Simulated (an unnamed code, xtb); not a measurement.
Highest harmonic wavenumber: GFN2-xTB against CCSD(T) for 6 species with O–H bonds (cm⁻¹; each level at its own relaxed geometries; xtb for GFN1-xTB, GFN2-xTB; the unnamed code for the rest; where no basis is named, def2-TZVP; correlated levels with the program's default frozen cores; DFT functionals carry a dispersion term only where D3 is named; B3LYP without a tag has the VWN-RPA local term).

```tsv
species	quantity	GFN2-xTB	GFN1-xTB	B3LYP/6-31G*	MP2	CCSD(T)	GFN2-xTB − CCSD(T)
[GeHO]+, singlet	highest mode	3289	3548	3745	3774	3806	-518
[HOSi]+, singlet	highest mode	3374	3589	3771	3790	3816	-442
hydronium, singlet	highest mode	3318	3460	3610	3684	3681	-363
[H3O2]+, singlet	highest mode	3288	3379	3570	3638	3622	-334
water, singlet	highest mode	3651	3786	3849	3946	3912	-261
Li(OH), singlet	highest mode	3803	3750	3924	4001	3997	-194
```

Over these rows GFN2-xTB lies above CCSD(T) in 0 and below it in 6. Mean signed difference -351.9 cm⁻¹ (median -348.5), mean absolute 351.9 cm⁻¹. Range: -518 ([GeHO]+, singlet) to -194 (Li(OH), singlet); nearest: Li(OH), singlet.

Modes are matched by rank, not by symmetry. CCSD(T) is a level with limits of its own, so these are differences from it and not errors. Atoms up to krypton are treated without relativity. How the rows were picked: each rests on the lowest structure that CCSD(T) found for a species, here main-group singlets alone with hydrogen on one element at most, and only if it has the bonds drawn (isomer and cluster sets apart). 8 such values of this class stand on points that pass the checks (modes over 15 cm⁻¹, clear bonding, no singlet with degenerate open orbitals and, where defined, T1 under 0.022 for singlets or 0.03 for open shells and <S²> within 0.1 of the pure value); d metals and atoms beyond krypton are not taken. For 6 of them GFN2-xTB reaches like points (same bonds, angles within 12°, torsions within 30°, angle sums at three-coordinate atoms within 8°) that pass too; the other 2 are left out, so the spread may be understated. All of them are shown. Differences are taken before rounding.
